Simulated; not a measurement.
Gas-phase enthalpy of formation at 298 K, by the atomisation route, of C=C(C)CCC (SMILES; C6H12). Structures are relaxed separately at B3LYP-D3(BJ)/def2-TZVP, one conformer each, not searched for the lowest. Correlated levels leave the core frozen unless marked. UHF or UKS for open shells. Spin-orbit coupling is left out. No relativistic terms. CBS(X,Y): correlation extrapolated as X^-3; Hartree-Fock from the larger set. Thermal terms are rigid-rotor harmonic-oscillator values from B3LYP-D3(BJ) frequencies at 298.15 K and 1 atm. 1 Eh = 627.5095 kcal/mol.

| species | count | E, CCSD(T)/CBS(cc-pVTZ,cc-pVQZ) (Eh) | E, PBE/def2-TZVPD (Eh) | measured ΔHf at 0 K (kcal/mol) | H(298) - H(0) of the element (kcal/mol) |
|---|---|---|---|---|---|
| C=C(C)CCC | 1 | -235.51526 | -235.59151 | - | - |
| C atom | 6 | -37.78949 | -37.79605 | 169.98 | 0.25 |
| H atom | 12 | -0.49995 | -0.49962 | 51.63 | 1.01 |

Molecule: zero-point energy 103.39, H(298) - H(0) 5.56 kcal/mol. The route leaves out scalar relativity and anharmonic zero-point terms, the atoms' spin-orbit terms, and in the frozen-core level the core correlation. Atomic data: G2/97 table in ASE.

Measured: -14.2 kcal/mol (CRC Handbook, as tabulated in the package chemicals). This is an older compilation, not checked against later work.

Problem. Work out De, D0 and ΔHf at 0 and 298 K at both levels, and their errors against the measured value.

Solution. 
The atoms' values sum to 1639.44 (0 K) and 13.62 (thermal), in kcal/mol.
- CCSD(T)/CBS(cc-pVTZ,cc-pVQZ): De = 1743.80; D0 = 1743.80 - 103.39 = 1640.41; ΔHf(0 K) = 1639.44 - 1640.41 = -0.97; ΔHf(298 K) = -0.97 + 5.56 - 13.62 = -9.03; error +5.2.
- PBE/def2-TZVPD: De = 1769.43; D0 = 1769.43 - 103.39 = 1666.04; ΔHf(0 K) = 1639.44 - 1666.04 = -26.60; ΔHf(298 K) = -26.60 + 5.56 - 13.62 = -34.66; error -20.5.
